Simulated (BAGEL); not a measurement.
# BH2 (boron dihydride): MRCI(5,6)/6-31G(d) (density fitting with cc-pvqz-jkfit, spherical functions)

What is the vertical ionisation energy of BH2 (boron dihydride) at MRCI(5,6)/6-31G* (density fitting with cc-pvqz-jkfit, spherical functions)? 

The calculation is run with BAGEL 1.2.2.

6 further runs of the same task are left out: 6 set aside as unsound or not needed.

## 1. The system as given

BH2 has 3 atoms, charge 0, and is taken as a doublet. SMILES: `[BH2]`. The shape is that of a PBE0-D4/def2-TZVP optimisation.

Bond lengths: B1–H2 1.191 Å, B1–H3 1.191 Å. Angles: H2–B1–H3 129.4°.

## 2. A single-point energy at MRCI(5,6)/6-31G(d) (density fitting with cc-pvqz-jkfit, spherical functions)

The input, calc.json:

```json
{ "bagel": [

{
  "title": "molecule",
  "basis": "6-31gs.json",
  "df_basis": "cc-pvqz-jkfit",
  "angstrom": true,
  "geometry": [
    { "atom": "B", "xyz": [    0.265070,   -0.167660,    0.129730 ] },
    { "atom": "H", "xyz": [    0.292070,    1.014920,    0.270850 ] },
    { "atom": "H", "xyz": [   -0.557150,   -0.847260,   -0.400590 ] }
  ]
},
{ "title": "hf", "charge": 1 },
{ "title": "casscf", "nstate": 1, "nact": 6, "nclosed": 1, "nspin": 1, "maxiter": 200, "natocc": true },
{ "title": "print", "file": "orbitals.molden", "orbitals": true },
{ "title": "smith", "method": "mrci", "ncore": 1 }

]}
```

The basis set 6-31G* is read from a file made from the Basis Set Exchange's data (not shown).

Command:

```
$ BAGEL_NUM_THREADS=1 BAGEL calc.json > calc.out
```

What it wrote:

```text
* using 1 threads per process

  ===============================================================
  ===============================================================

  *** Geometry ***

  { "atom" : "B", "xyz" : [      0.500910,     -0.316831,      0.245154 ] },
  { "atom" : "H", "xyz" : [      0.551932,      1.917921,      0.511832 ] },
  { "atom" : "H", "xyz" : [     -1.052861,     -1.601089,     -0.757005 ] },

  Number of auxiliary basis functions:      208

  Since a DF basis is specified, we compute 2- and 3-index integrals:
    o Being stored without compression. Storage requirement is 0.001 GB

  Number of basis functions:       18
  Number of electrons      :        7

    * METHOD: MOLECULE                             0.01

  *** RHF ***

  === Nuclear Repulsion ===
     4.6877732076

      * DIIS with orbital gradients will be used.

  === RHF iteration (6-31gs.json) ===
      0        -25.39580300          0.02673352           0.00
      1        -25.43336588          0.00655701           0.00
      2        -25.43529108          0.00131192           0.00
      3        -25.43537003          0.00025634           0.00
      4        -25.43537258          0.00002358           0.00
      5        -25.43537261          0.00000128           0.00
      6        -25.43537261          0.00000012           0.00
      7        -25.43537261          0.00000001           0.00
      8        -25.43537261          0.00000000           0.00
    * SCF iteration converged.

    * Permanent dipole moment:
           (   -0.319372,     0.202005,    -0.156308) a.u.

    * METHOD: HF                                   0.01

  ---------------------------
      CASSCF calculation
  ---------------------------

    * nstate   :      1
    * nclosed  :      1
    * nact     :      6
    * nvirt    :     11
  === CASSCF iteration (6-31gs.json) ===

    * Using the second-order algorithm

      0  0       -25.74798142     3.64e-02      0.00

      1  0       -25.77637000     4.03e-03      0.01

      2  0       -25.78194394     8.36e-04      0.01

      3  0       -25.78226419     3.92e-04      0.00

      4  0       -25.78229495     1.68e-04      0.00

      5  0       -25.78229831     6.67e-05      0.00

      6  0       -25.78229869     2.57e-05      0.00

      7  0       -25.78229873     9.77e-06      0.00

      8  0       -25.78229874     3.69e-06      0.00

      9  0       -25.78229874     1.39e-06      0.00

     10  0       -25.78229874     5.29e-07      0.00

     11  0       -25.78229874     2.03e-07      0.00

     12  0       -25.78229874     7.92e-08      0.00

     13  0       -25.78229874     3.15e-08      0.00

     14  0       -25.78229874     1.27e-08      0.00

     15  0       -25.78229874     5.26e-09      0.00

    * Second-order optimization converged. *

     guess   0:   closed 11....               open ..1...

  === FCI iteration ===

      0  0       -25.74772360     1.35e-02      0.00
      1  0       -25.78121998     2.63e-03      0.00
      2  0       -25.78226421     4.62e-04      0.00
      3  0       -25.78229744     8.60e-05      0.00
      4  0       -25.78229868     1.97e-05      0.00
      5  0       -25.78229874     4.71e-06      0.00
      6  0       -25.78229874     1.01e-06      0.00
      7  0       -25.78229874     1.47e-07      0.00
      8  0       -25.78229874     1.90e-08      0.00
      9  0       -25.78229874     3.00e-09      0.00
     10  0       -25.78229874     4.91e-10      0.00
     11  0       -25.78229874     1.03e-10      0.00
     12  0 *     -25.78229874     1.96e-11      0.00

     * ci vector, state   0, <S^2> = 0.7500
       22a...     0.9879662159
       2.a..2     0.0559572389
       .2a.2.     0.0524582869
       2a...2     0.0517444987
       .2a2..     0.0514740342

    * METHOD: CASSCF                               0.08

    * METHOD: PRINT                                0.00

  === SMITH program ===

    * freezing 1 orbital
    * XMS rotation is only appropriate for CASPT2, and will not be used with mrci

    * Approximate memory requirement for SMITH calulation per MPI process:
      o Storage requirement for T-amplitude, lambda, and residual is 0.00 GB
      o Storage requirement for MO integrals is 0.00 GB
    * Calculating and saving rdm4

    * Zeroth order energy : state  0       -2.3659679743

      ---- iteration ----

        0   0   -25.81902179     0.00984591      0.65
        1   0   -25.82011319     0.00187349      0.64
        2   0   -25.82016340     0.00039990      0.65
        3   0   -25.82016574     0.00010571      0.64
        4   0   -25.82016589     0.00002590      0.67
        5   0   -25.82016590     0.00000707      0.65
        6   0   -25.82016590     0.00000142      0.66
        7   0   -25.82016590     0.00000033      0.64

      -------------------

        0   0   -25.82086718     0.00000000      0.00

    * METHOD: SMITH                                5.28

  ===============================================================
```

Run time: 5.7 s. Hardware: 1 thread of AMD EPYC 9R45 (Zen 5), shared host.

## 3. The singlet cation, same level

The input, input.json:

```json
{ "bagel": [

{
  "title": "molecule",
  "basis": "6-31gs.json",
  "df_basis": "cc-pvqz-jkfit",
  "angstrom": "true",
  "geometry": [
    { "atom": "B", "xyz": [    0.265070,   -0.167660,    0.129730 ] },
    { "atom": "H", "xyz": [    0.292070,    1.014920,    0.270850 ] },
    { "atom": "H", "xyz": [   -0.557150,   -0.847260,   -0.400590 ] }
  ]
},
{
  "title": "hf",
  "charge": 1
},
{
  "title": "casscf",
  "nstate": 1,
  "nact": 6,
  "nclosed": 1,
  "charge": 1,
  "maxiter": 200,
  "natocc": "true"
},
{
  "title": "print",
  "file": "orbitals.molden",
  "orbitals": "true"
},
{
  "title": "smith",
  "method": "mrci",
  "ncore": 1
}

]}
```

The basis set 6-31G* is read from a file made from the Basis Set Exchange's data (not shown).

Command:

```
$ BAGEL_NUM_THREADS=1 BAGEL input.json > input.out
```

What it wrote:

```text
* using 1 threads per process

  ===============================================================
  ===============================================================

  *** Geometry ***

  { "atom" : "B", "xyz" : [      0.500910,     -0.316831,      0.245154 ] },
  { "atom" : "H", "xyz" : [      0.551932,      1.917921,      0.511832 ] },
  { "atom" : "H", "xyz" : [     -1.052861,     -1.601089,     -0.757005 ] },

  Number of auxiliary basis functions:      208

  Since a DF basis is specified, we compute 2- and 3-index integrals:
    o Being stored without compression. Storage requirement is 0.001 GB

  Number of basis functions:       18
  Number of electrons      :        7

    * METHOD: MOLECULE                             0.01

  *** RHF ***

  === Nuclear Repulsion ===
     4.6877732076

      * DIIS with orbital gradients will be used.

  === RHF iteration (6-31gs.json) ===
      0        -25.39580300          0.02673352           0.00
      1        -25.43336588          0.00655701           0.00
      2        -25.43529108          0.00131192           0.00
      3        -25.43537003          0.00025634           0.00
      4        -25.43537258          0.00002358           0.00
      5        -25.43537261          0.00000128           0.00
      6        -25.43537261          0.00000012           0.00
      7        -25.43537261          0.00000001           0.00
      8        -25.43537261          0.00000000           0.00
    * SCF iteration converged.

    * Permanent dipole moment:
           (   -0.319372,     0.202005,    -0.156308) a.u.

    * METHOD: HF                                   0.01

  ---------------------------
      CASSCF calculation
  ---------------------------

    * nstate   :      1
    * nclosed  :      1
    * nact     :      6
    * nvirt    :     11
  === CASSCF iteration (6-31gs.json) ===

    * Using the second-order algorithm

      0  0       -25.45325007     4.97e-03      0.00

      1  0       -25.47788239     3.02e-03      0.00

      2  0       -25.48010606     4.56e-04      0.01

      3  0       -25.48014222     6.46e-05      0.01

      4  0       -25.48014482     2.57e-05      0.01

      5  0       -25.48014519     1.13e-05      0.01

      6  0       -25.48014525     4.53e-06      0.01

      7  0       -25.48014525     1.76e-06      0.01

      8  0       -25.48014526     6.80e-07      0.01

      9  0       -25.48014526     2.62e-07      0.00

     10  0       -25.48014526     1.00e-07      0.00

     11  0       -25.48014526     3.88e-08      0.00

     12  0       -25.48014526     1.55e-08      0.01

     13  0       -25.48014526     8.11e-09      0.00

    * Second-order optimization converged. *

     guess   0:   closed 11....               open ......

  === FCI iteration ===

      0  0       -25.43474156     1.74e-02      0.00
      1  0       -25.47728483     4.59e-03      0.00
      2  0       -25.47989294     1.32e-03      0.00
      3  0       -25.48011572     4.48e-04      0.00
      4  0       -25.48014332     1.19e-04      0.00
      5  0       -25.48014511     2.91e-05      0.00
      6  0       -25.48014524     8.69e-06      0.00
      7  0       -25.48014525     2.17e-06      0.00
      8  0       -25.48014526     5.82e-07      0.00
      9  0       -25.48014526     1.38e-07      0.00
     10  0       -25.48014526     2.95e-08      0.00
     11  0       -25.48014526     6.04e-09      0.00
     12  0       -25.48014526     1.19e-09      0.00
     13  0       -25.48014526     1.90e-10      0.00
     14  0 *     -25.48014526     2.43e-11      0.00

     * ci vector, state   0, <S^2> = -0.0000
       22....     0.9841007641
       2...2.    -0.0701359574
       .22...    -0.0663219487
       2.2...    -0.0583453517
       .2.2..    -0.0575230710
       abab..    -0.0553297370
       baba..    -0.0553297370
       2....2    -0.0544022307

    * METHOD: CASSCF                               0.07

    * METHOD: PRINT                                0.00

  === SMITH program ===

    * freezing 1 orbital
    * XMS rotation is only appropriate for CASPT2, and will not be used with mrci

    * Approximate memory requirement for SMITH calulation per MPI process:
      o Storage requirement for T-amplitude, lambda, and residual is 0.00 GB
      o Storage requirement for MO integrals is 0.00 GB
    * Calculating and saving rdm4

    * Zeroth order energy : state  0       -3.6428304144

      ---- iteration ----

        0   0   -25.50160633     0.00730399      0.64
        1   0   -25.50218630     0.00110442      0.64
        2   0   -25.50220844     0.00026191      0.64
        3   0   -25.50220959     0.00009788      0.64
        4   0   -25.50220971     0.00002586      0.62
        5   0   -25.50220972     0.00000527      0.60
        6   0   -25.50220972     0.00000142      0.61
        7   0   -25.50220972     0.00000032      0.64

      -------------------

        0   0   -25.50243112     0.00000000      0.00

    * METHOD: SMITH                                5.11

  ===============================================================
```

Run time: 5.4 s. Hardware: 1 thread of AMD EPYC 9R45 (Zen 5), shared host.

## 4. Outcome

At MRCI(5,6)/6-31G* (density fitting with cc-pvqz-jkfit, spherical functions), 1 core orbital frozen:

| quantity | value |
| --- | --- |
| doublet BH2: total energy | -25.82017 Eh |
| singlet cation: total energy | -25.50221 Eh |
| vertical ionisation energy (to the singlet cation) | 8.652 eV |

In words: The vertical ionisation energy comes to 8.65 eV (200 kcal/mol). Only the singlet of the ionised species was computed; a triplet could lie lower. With the Davidson correction the energy (doublet BH2) is -25.82087 Eh. With the Davidson correction the energy (singlet cation) is -25.50243 Eh.
